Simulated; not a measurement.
in.yaml

```yaml
crystal:
  periodic: [false, false, false]
  atoms:
    - {symbol: B, position_ang: [0.000000, -0.167255, 0.718068]}
    - {symbol: N, position_ang: [0.000000, 0.058167, -0.514488]}
    - {symbol: H, position_ang: [0.000000, 0.670367, 1.570787]}
    - {symbol: H, position_ang: [0.000000, 0.986486, -0.914700]}
    - {symbol: H, position_ang: [0.000000, -0.671223, -1.208446]}
basis:
  gaussian: {orbitals: cc-pVDZ}
magnetization: {spin_polarized: true, initial_magnetization: 1}
hamiltonian: {xc: {name: B3LYP}}
correlation: {method: ccsd, electrons: all}
scf: {lower_state_search: light}
output: {forces: true}
```

```sh
$ dft run in.yaml --threads 1 --pin off --events-out ev --progress --plain --max-ram 2393MiB
```

The program prints:

```
396 factors; integrals over basis functions are off by at most 1.3e-3 eV
mean field evaluation 1: about -2208.3471 eV, gradient 3.6e1 eV
mean field evaluation 2: about -2208.3442 eV, gradient 3.6e1 eV
mean field evaluation 4: about -2213.6091 eV, gradient 5.0e0 eV
mean field evaluation 8: about -2213.7438 eV, gradient 3.8e-2 eV
mean field evaluation 16: about -2213.7438 eV, gradient 5.2e-6 eV
mean field -2213.74382849 eV, -81.3535851674 hartree, gradient 5.2e-6 eV, S^2 0.752109; 0 other end points of the search recorded, 0 dependent functions left out
reference -2199.57408723 eV, -80.8328567809 hartree; 8, 7 occupied and 35, 36 virtual orbitals, 396 factors
second order -6.79894860 eV of doubles, -0.19913974 eV of singles
cycle   1  -7.24567801 eV  change   -2.5e-1 eV  update   5.2e-2
cycle   2  -7.41283169 eV  change   -1.7e-1 eV  update   1.6e-2
cycle   3  -7.45088929 eV  change   -3.8e-2 eV  update   6.8e-3
cycle   4  -7.45136269 eV  change   -4.7e-4 eV  update   2.3e-3
cycle   5  -7.45142752 eV  change   -6.5e-5 eV  update   9.9e-4
cycle   6  -7.45131532 eV  change    1.1e-4 eV  update   3.8e-4
cycle   7  -7.45135333 eV  change   -3.8e-5 eV  update   1.1e-4
cycle   8  -7.45136251 eV  change   -9.2e-6 eV  update   3.8e-5
cycle   9  -7.45136425 eV  change   -1.7e-6 eV  update   1.3e-5
cycle  10  -7.45136733 eV  change   -3.1e-6 eV  update   4.0e-6
the calculation of the forces begins
Total energy: -2207.02545456 eV, -81.1066894794 hartree
Atom 0 at     0.000000    -0.167255     0.718068 Å, force     0.000000    -1.683461     8.402599 eV/Å
Atom 1 at     0.000000     0.058167    -0.514488 Å, force    -0.000000     1.325553    -8.004740 eV/Å
Atom 2 at     0.000000     0.670367     1.570787 Å, force     0.000000     0.202488     0.322616 eV/Å
Atom 3 at     0.000000     0.986486    -0.914700 Å, force    -0.000000     0.348482    -0.293835 eV/Å
Atom 4 at     0.000000    -0.671223    -1.208446 Å, force    -0.000000    -0.193061    -0.426641 eV/Å
Dipole moment:    -0.000000     0.167742    -0.553326 e Å
```

Forces (eV/Å):
```
B    0.000 -1.683  8.403
N    0.000  1.326 -8.005
H    0.000  0.202  0.323
H    0.000  0.348 -0.294
H    0.000 -0.193 -0.427
```

Ran on 1 thread of Intel Xeon Platinum 8259CL, shared host: 4.6 s wall, 0.18 GiB peak host memory.
